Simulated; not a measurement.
# How the smallest direct gap on the k points sampled of PtS (P4₂/mmc, No. 131) moves with the method

No measured value is used here.

```csv
level (code),value (eV)
LDA,___
PBEsol+SOC,0.41
r²SCAN+SOC,0.75
B3LYP (VWN-RPA form),___
r²SCAN0,2.77
r²SCANh,1.58
```

**Question.** What belongs in the gaps?

**Answer.** 
- LDA, value (eV): 0.44
- B3LYP (VWN-RPA form), value (eV): 2.11

At these levels the smallest gap is indirect and lower: B3LYP (VWN-RPA form) 2.03, r²SCAN0 2.54, r²SCANh 1.52 eV. Computed values are for a static lattice. Spin–orbit coupling is included only where a level's name says +SOC; with heavier elements it mostly lowers gaps and can invert bands. Values are at the measured cell. Cutoffs and k meshes differ between the levels. The program's density-functional and Hartree–Fock values are scalar-relativistic unless marked +SOC, with PAW data made under PBE.
